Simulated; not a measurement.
This script for a relaxed scan of one distance of BClH₂N, SMILES N[B]Cl with the program's Python interface holds a mistake.

`bclh2n.xyz`
```text
5

N    -0.53530    0.23920   -0.49360
B    -0.27040   -0.72750    0.58800
Cl    1.43350   -1.28900    0.86520
H    -0.89830    1.14080   -0.03560
H     0.32040    0.56280   -0.96540
```

`bclh2n.py`
```python
'''Relaxed scan of one distance in BClH2N.'''

import warnings

import dft
import numpy as np

BASIS = 'def2-SVP'
FUNCTIONAL = 'hf'

warnings.simplefilter('ignore', dft.DeckWarning)

geometry = dft.Crystal.molecule_from_extxyz('bclh2n.xyz')

calculation = geometry.calculation()
calculation = calculation.basis(gaussian=BASIS)
calculation = calculation.functional(FUNCTIONAL)
calculation = calculation.spin('collinear', total=1)
symbols = [site.symbol for site in geometry.cartesian_sites]
pairs = [(0, 1), (0, 3), (0, 4), (1, 2)]
print('held (A)   E (eV)        ', '  '.join(f'{symbols[i]}{i}-{symbols[j]}{j}' for i, j in pairs))
for length in [1.67, 1.82, 1.96, 2.18, 2.45]:
    summary = calculation.relax(constraints=[dft.DistanceConstraint((1, 2), at=length)], force_tolerance=0.02, max_steps=60).run(outdir='tmp', threads=1).report
    xyz = np.array(summary['positions_ang'])
    print(f'{length:6.2f} {summary["free_energy_ev"]:14.5f}  ', '  '.join(f'{np.linalg.norm(xyz[i] - xyz[j]):.3f}' for i, j in pairs))
```

```console
$ python bclh2n.py
held (A)   E (eV)         N0-B1  N0-H3  N0-H4  B1-Cl2
Traceback (most recent call last):
  File "bclh2n.py", line 23, in <module>
    summary = calculation.relax(constraints=[dft.DistanceConstraint((1, 2), at=length)], force_tolerance=0.02, max_steps=60).run(outdir='tmp', threads=1).report
              ~~~~~~~~~~~~~~~~~~~~~~~~~~~~~~~~~~~~~~~~~~~~~~~~~~~~~~~~~~~~~~~~~~~~~~~~~~~~~~~~~~~~~~~~~~~~~~~~~~~~~~~~~~~~~~~~~~~~~^^^^^^^^^^^^^^^^^^^^^^^^^
TypeError: Calculation.run() got an unexpected keyword argument 'outdir'
```

Why does it end like this?

The fault: run() has no such keyword. The correction:

Script `bclh2n.py`:
```python
'''Relaxed scan of one distance in BClH2N.'''

import warnings

import dft
import numpy as np

BASIS = 'def2-SVP'
FUNCTIONAL = 'hf'

warnings.simplefilter('ignore', dft.DeckWarning)

geometry = dft.Crystal.molecule_from_extxyz('bclh2n.xyz')

calculation = geometry.calculation()
calculation = calculation.basis(gaussian=BASIS)
calculation = calculation.functional(FUNCTIONAL)
calculation = calculation.spin('collinear', total=1)
symbols = [site.symbol for site in geometry.cartesian_sites]
pairs = [(0, 1), (0, 3), (0, 4), (1, 2)]
print('held (A)   E (eV)        ', '  '.join(f'{symbols[i]}{i}-{symbols[j]}{j}' for i, j in pairs))
for length in [1.67, 1.82, 1.96, 2.18, 2.45]:
    summary = calculation.relax(constraints=[dft.DistanceConstraint((1, 2), at=length)], force_tolerance=0.02, max_steps=60).run(threads=1).report
    xyz = np.array(summary['positions_ang'])
    print(f'{length:6.2f} {summary["free_energy_ev"]:14.5f}  ', '  '.join(f'{np.linalg.norm(xyz[i] - xyz[j]):.3f}' for i, j in pairs))
```

After the fix:

```console
$ python bclh2n.py
held (A)   E (eV)         N0-B1  N0-H3  N0-H4  B1-Cl2
  1.67   -14683.80344   1.384  0.999  1.002  1.670
  1.82   -14683.91348   1.376  0.999  1.002  1.820
  1.96   -14683.64913   1.370  1.000  1.002  1.960
  2.18   -14682.95259   1.361  1.001  1.002  2.180
  2.45   -14682.03484   1.352  1.002  1.004  2.450
```

Notes:
- Total energies depend on the basis set; only differences at equal settings carry meaning.
- The energies are electronic: no zero-point or thermal terms, and the basis set is short of its limit.
- The script silences the warnings on its input, which a real study should read.
- Run time: 37 s on 1 thread of Arm Neoverse V2, on a shared host, peak memory 0.19 GiB.
